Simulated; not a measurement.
Two structures, one formula

The two ends of one reaction step of CH6N2O2, closed shell (PBE0-D4/def2-TZVP).

A:

H1  (-1.219, 0.773, -1.315)
O2  (-1.040, -0.677, -0.237)
C3  (0.039, -0.596, 0.338)
N4  (0.402, -1.502, 1.301)
N5  (0.944, 0.382, 0.077)
H6  (0.608, 1.135, -0.515)
O7  (-0.941, 1.629, -1.701)
H8  (1.379, -1.661, 1.476)
H9  (-0.186, -2.317, 1.335)
H10  (1.663, 0.590, 0.745)
H11  (-1.649, 2.245, -1.505)
(Å)

B:

H1  (-1.157, 0.130, -0.854)
O2  (-1.032, -0.652, -0.255)
C3  (0.125, -0.497, 0.375)
N4  (0.353, -1.514, 1.254)
N5  (0.868, 0.526, 0.162)
H6  (0.028, 1.504, -1.072)
O7  (-0.768, 1.592, -1.657)
H8  (1.293, -1.651, 1.578)
H9  (-0.202, -2.343, 1.131)
H10  (1.717, 0.518, 0.711)
H11  (-1.225, 2.386, -1.373)
(Å)

Basis: def2-TZVPP; cores frozen in the correlated methods. B3LYP uses VWN-RPA correlation.

(1) Which structure is lower at CCSD(T), and by how much? (Judge from chemistry; the value comes from the calculation.)

No T1 diagnostic of these runs exceeds 0.014.

## Answers

(1) Computed: A, by 50.2 kJ/mol (electronic energy, against the other). By their contacts, A is a complex of CH₄N₂O ([NH2][C]([NH2])[O]) + H₂O and B is a complex of CH₄N₂O ([NH][C]([NH2])[OH]) + H₂O.

All methods give the same order:

```csv
method,E(B) − E(A) (kJ/mol)
SPW92,38.3
PBE-D4,48.6
BLYP-D4,52.1
r2SCAN-D4,51.4
B97M-V,54.8
PBE0-D4,51.0
B3LYP-D4,53.7
r2SCAN0-D4,52.7
BHLYP-D4,57.2
CAM-B3LYP-D4,53.6
wB97X-V,54.5
wB97M-V,52.0
B2PLYP,54.2
PBE-QIDH,52.5
RPA on PBE,49.5
HF,67.8
MP2,51.2
CCSD,52.8
CCSD(T),50.2
```

Labels in which every atom is bracketed show which atoms are joined, not bond orders.

For scale, one of the runs: CCSD(T)/def2-TZVPP, 239 basis functions (an equivalent command: `dft run in.yaml --threads 4`). Hardware: 4 CPU threads, shared host. Wall time 2.6 min; peak host memory 5 GiB.
